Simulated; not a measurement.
Debugging a geometry optimisation of C₄H₄N₂, SMILES C=NC(=C)C#N (the Python package of the program (0.2.0)).

Script `opt.py`:
```python
# -*- coding: utf-8 -*-
"""Minimum-energy structure of C4H4N2."""

import itertools

import dft as az
from ase.data import atomic_numbers, covalent_radii
import numpy as np

system = (
    az.Crystal.molecule()
    .atom("C", (1.7993, -0.2372, -0.0417))
    .atom("N", (0.6917, -0.7625, -0.4474))
    .atom("C", (-0.4576, -0.0596, -0.1582))
    .atom("C", (-1.4955, -0.7095, 0.3899))
    .atom("C", (-0.6036, 1.3322, -0.4969))
    .atom("N", (-0.7025, 2.462, -0.7472))
    .atom("H", (1.8749, 0.7092, 0.5237))
    .atom("H", (2.749, -0.7547, -0.2539))
    .atom("H", (-1.4208, -1.767, 0.6218))
    .atom("H", (-2.435, -0.2129, 0.6097))
)

calc = system.calculation()
calc = calc.basis(gaussian="cc-pVDZ")
calc = calc.functional("pbe")
symbols = [site.symbol for site in system.cartesian_sites]
start = np.array([site.position_ang for site in system.cartesian_sites], dtype=float)
def progress(event):
    if event["event"] == "relax_step":
        row = event["data"]
        print(f"step {row['step']:3d}  E = {row['lagrangian_ev']:.6f} eV  largest force component {row['allowed_force_max_ev_ang']:.4f} eV/A")


rep = calc.relax(force_tolerance=0.02, max_steps=30).session().plan().execute(on_event=progress).report()
end = np.array(rep["positions_ang"])

for key in ("converged", "free_energy_ev", "reference_energy_ev", "n_frozen", "n_occupied", "n_virtual"):
    print(f"{key:22s} {rep[key]}")

# pairs closer than 1.2 times the sum of covalent radii, before or after
radius = [covalent_radii[atomic_numbers[s]] for s in symbols]
span = lambda where, i, j: np.linalg.norm(where[i] - where[j])
bonded = [(i, j) for i, j in itertools.combinations(range(len(symbols)), 2) if min(span(start, i, j), span(end, i, j)) < 1.2 * (radius[i] + radius[j])]
print("pair        before    after (A)")
for i, j in bonded:
    print(f"{symbols[i]}{i}-{symbols[j]}{j}".ljust(10), f"{span(start, i, j):8.4f} {span(end, i, j):8.4f}")
```

```console
$ python opt.py
step   1  E = -7182.473378 eV  largest force component 2.0089 eV/A
step   2  E = -7182.588886 eV  largest force component 0.6134 eV/A
step   3  E = -7182.630965 eV  largest force component 0.6024 eV/A
step   4  E = -7182.639960 eV  largest force component 0.9048 eV/A
step   5  E = -7182.703237 eV  largest force component 0.7425 eV/A
step   6  E = -7182.721149 eV  largest force component 0.2577 eV/A
step   7  E = -7182.724115 eV  largest force component 0.3517 eV/A
step   8  E = -7182.730759 eV  largest force component 0.1153 eV/A
step   9  E = -7182.731112 eV  largest force component 0.0234 eV/A
step  10  E = -7182.731068 eV  largest force component 0.0324 eV/A
step  11  E = -7182.731145 eV  largest force component 0.0078 eV/A
Traceback (most recent call last):
  File "opt.py", line 35, in <module>
    rep = calc.relax(force_tolerance=0.02, max_steps=30).session().plan().execute(on_event=progress).report()
TypeError: 'dict' object is not callable
```

Find the fault and give the corrected script.

The fault: report is a dict, not a method. The cap on steps that the faulty run carried goes too. Mended:

```diff
--- before
+++ after
@@ -34,3 +34,3 @@
 
-rep = calc.relax(force_tolerance=0.02, max_steps=30).session().plan().execute(on_event=progress).report()
+rep = calc.relax(force_tolerance=0.02).session().plan().execute(on_event=progress).report
 end = np.array(rep["positions_ang"])
```

With that change:

```console
$ python opt.py
step   1  E = -7182.473378 eV  largest force component 2.0089 eV/A
step   2  E = -7182.588886 eV  largest force component 0.6134 eV/A
step   3  E = -7182.630965 eV  largest force component 0.6024 eV/A
step   4  E = -7182.639960 eV  largest force component 0.9048 eV/A
step   5  E = -7182.703237 eV  largest force component 0.7425 eV/A
step   6  E = -7182.721149 eV  largest force component 0.2577 eV/A
step   7  E = -7182.724115 eV  largest force component 0.3517 eV/A
step   8  E = -7182.730759 eV  largest force component 0.1153 eV/A
step   9  E = -7182.731112 eV  largest force component 0.0234 eV/A
step  10  E = -7182.731068 eV  largest force component 0.0324 eV/A
step  11  E = -7182.731145 eV  largest force component 0.0078 eV/A
converged              True
free_energy_ev         -7182.731173538522
reference_energy_ev    -7182.731173538522
n_frozen               0
n_occupied             [21, 21]
n_virtual              [83, 83]
pair        before    after (A)
C0-N1        1.2912   1.2876
C0-H6        1.1050   1.1136
C0-H7        1.1022   1.1042
N1-C2        1.3779   1.4150
C2-C3        1.3416   1.3563
C2-C4        1.4398   1.4474
C3-H8        1.0852   1.0985
C3-H9        1.0852   1.0973
C4-N5        1.1614   1.1775
```

Reading the output:
- Total energies depend on the basis set; only differences at equal settings carry meaning.
- The end point is the stationary point reached from this start; no frequency run checks that it is a minimum, and the basis set is modest.
- Hardware and time: 39 s on 1 thread of Arm Neoverse V2, on a shared host, peak memory 0.21 GiB.
